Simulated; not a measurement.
**Relative stability**

Two relaxed structures of C$_{3}$H$_{4}$N (charge -1), singlet (PBE0-D4/def2-TZVPD; forces vanish, vibrations not checked).

A:

```csv
atom,x (Å),y (Å),z (Å)
C1,0.1307,0.5033,-1.0068
N2,-0.0512,1.7732,-0.9001
C3,-0.3661,-0.4561,-0.0723
C4,0.1794,-0.8934,1.0924
H5,0.4218,2.2370,-1.6804
H6,-1.2326,-1.0063,-0.4535
H7,-0.2011,-1.7732,1.6025
H8,1.0711,-0.4296,1.5038
```

B:

```csv
atom,x (Å),y (Å),z (Å)
C1,0.0435,1.7371,-0.7661
N2,-0.0029,0.4666,-1.0068
C3,-0.4070,-0.4925,-0.1264
C4,0.1899,-0.8427,1.0310
H5,0.5445,2.2088,-1.6599
H6,-1.2576,-1.0893,-0.4704
H7,-0.1570,-1.6996,1.5990
H8,1.0465,-0.2884,1.3996
```

Basis: def2-TZVPPD; cores frozen in the correlated methods. B3LYP uses VWN-RPA correlation.

Q: Which structure is lower at CCSD(T), and by how much? (An estimate is asked for; the value comes from the calculation.)

A: Computed: A, by 0.333 eV (electronic energy, against the other). By their contacts, A is C₃H₄N ([CH2][CH][C][NH]), total charge -1 and B is C₃H₄N ([CH][N][CH][CH2]), total charge -1.

All methods give the same order:

```
   method  E(B) − E(A) (eV)
   PBE-D4             0.377
r2SCAN-D4             0.373
  PBE0-D4             0.362
 B3LYP-D4             0.346
  wB97M-V             0.328
       HF             0.253
      MP2             0.361
     CCSD             0.323
  CCSD(T)             0.333
```

T1 diagnostic: at most 0.020. The highest PBE0 orbital of the anion lies well above zero, so the extra electron may be unbound in the gas phase.

Labels in which every atom is bracketed show which atoms are joined, not bond orders.

For scale, one of the runs: CCSD(T)/def2-TZVPPD, 216 basis functions, launched by `dft run in.yaml --threads 2 --pin off --events-out ev --progress --plain --max-ram 4352MiB`. The run took 2 min on 2 CPU threads of an Arm Neoverse V1 (shared host), with 3.3 GiB of host memory at its peak.
